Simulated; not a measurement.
A made-up structure of C₄H₃N, singlet:

```
8
angstrom
C 0.9536 1.5717 1.0438
C -0.7061 0.2989 -0.4313
N 0.1999 0.9318 0.3595
C -0.1721 -0.9253 -1.1297
C -0.8931 -1.1626 -0.1138
H 1.6157 2.1440 1.6472
H 0.4297 -1.1235 -1.9966
H -1.4276 -1.7349 0.6208
```

It is relaxed with PBE-D4/def2-SVP and then PBE0-D4/def2-TZVP. Atoms count as bonded within 1.22 times the sum of their covalent radii (H–H: 0.88 Å). The end point is not checked to be a true minimum.

(1) Does its bonding change? (Judge from chemistry; the calculation decides.)

Results:

(1) By the calculation: No: no bond forms or breaks.

Where it ends: The first stage lowers the energy by 0.99 eV in 15 steps. It ends as C₄H₃N ([CH][N][C]1[CH][CH]1):
```
8
angstrom
C 1.3341 1.5499 1.3086
C 0.0217 -0.0959 -0.0069
N 0.5958 0.8124 0.6126
C -0.2158 -0.8842 -1.1818
C -0.9652 -1.1303 -0.1267
H 0.9581 2.5919 1.2850
H 0.0290 -1.1285 -2.2034
H -1.7578 -1.7153 0.3124
```

Labels in which every atom is bracketed show which atoms are joined, not bond orders.

For scale, one of the runs: PBE0-D4/def2-TZVP relaxation, 173 basis functions, launched by `dft run in.yaml --threads 2 --pin off --events-out ev --progress --plain --max-ram 4352MiB`. Hardware: 2 CPU threads of an Intel Xeon Platinum 8259CL, shared host. Wall time about 66 s.
